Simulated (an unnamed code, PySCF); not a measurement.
Pulling on the O2–H6 bond in CH4O (SMILES CO) (multiplicity 1 held, fragments rigid). Energies count from the point at 0.962 Å.
Geometry at that point (charge 0, multiplicity 1):
```xyz
6

C     -0.6298     0.1547     0.1504
O      0.6788    -0.2477    -0.2292
H     -0.7986     0.0500     1.2280
H     -1.3246    -0.5022    -0.3709
H     -0.8462     1.1881    -0.1429
H      1.3172     0.3169     0.2173
```

R- and RO- levels are restricted; in cc, def2 and unpolarised 6-31G sets they are followed outwards from rest. Unrestricted levels (U-) break spin symmetry where that is lower. Active spaces are followed from a long bond inwards. Levels need not reach the same state.

Frozen-core correlation. Rows in 3-21G carry no dispersion term and start afresh at each structure.

The values were computed with the unnamed code (Gaussian basis) for Hartree–Fock, density functionals and correlated methods; PySCF for 3-21G rows.

Energies in eV.

| R (Å) | R-HF/3-21G | R-PBE/cc-pVTZ | U-PBE/cc-pVTZ | U-CCSD(T)/cc-pVTZ | FIC-MRCISD on CASSCF(4,3)/cc-pVTZ | FIC-MRCISD+Q on CASSCF(4,3)/cc-pVTZ |
|---|---|---|---|---|---|---|
| 0.770 | 1.63 | 1.60 | 1.60 | 1.52 | 1.48 | 1.50 |
| 0.866 | 0.33 | 0.33 | 0.33 | 0.28 | 0.27 | 0.28 |
| 0.962 | 0.00 | 0.00 | 0.00 | 0.00 | 0.00 | 0.00 |
| 1.058 | 0.18 | 0.16 | 0.16 | 0.21 | 0.22 | 0.21 |
| 1.155 | 0.63 | 0.55 | 0.55 | 0.65 | 0.67 | 0.66 |
| 1.299 | 1.52 | 1.32 | 1.32 | 1.48 | 1.51 | 1.50 |
| 1.443 | 2.50 | 2.11 | 2.11 | 2.33 | 2.32 | 2.32 |
| 1.684 | 4.05 | 3.25 | 3.25 | 3.51 | 3.39 | 3.41 |
| 1.924 | 5.40 | 4.14 | 4.02 | 4.30 | 4.05 | 4.09 |
| 2.213 | 6.73 | 4.90 | 4.41 | 4.69 | 4.45 | 4.50 |
| 2.598 | 8.08 | 5.55 | 4.59 | 4.79 | 4.65 | 4.71 |
| 3.079 | 9.23 | 6.00 | 4.66 | 4.82 | 4.71 | 4.77 |

Doubts at one or more of the structures used: a restricted determinant that unrestricted orbitals would lower (R-HF/3-21G, R-PBE/cc-pVTZ); a spin-contaminated determinant (U-PBE/cc-pVTZ, U-CCSD(T)/cc-pVTZ); T1 above 0.05 (U-CCSD(T)/cc-pVTZ); active orbitals that take no part (FIC-MRCISD on CASSCF(4,3)/cc-pVTZ, FIC-MRCISD+Q on CASSCF(4,3)/cc-pVTZ).

The unnamed code is a first-principles code.
